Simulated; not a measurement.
Tetradymite Sb₂Te₃ was calculated with r²SCAN-D4 (PAW).

Rigid layers of the crystal as relaxed at this level are moved apart or together:

```
run  layer repeat (Å)  energy against free layers (meV/Å²)  gap on the mesh (eV)
---  ----------------  -----------------------------------  --------------------
1              9.8533                               -12.42                 0.000
2              10.003                               -14.75                 0.000
3              10.153                               -16.06                 0.182
4              10.353                               -16.66                 0.322
5              10.653                               -15.97                 0.514
6              11.153                               -12.91                 0.694
7              12.153                                -6.79                 0.797
8              14.153                                -1.90                 0.873
```

The lowest energy of these points lies at a layer repeat of 10.35 Å.

Spin–orbit coupling is not included.
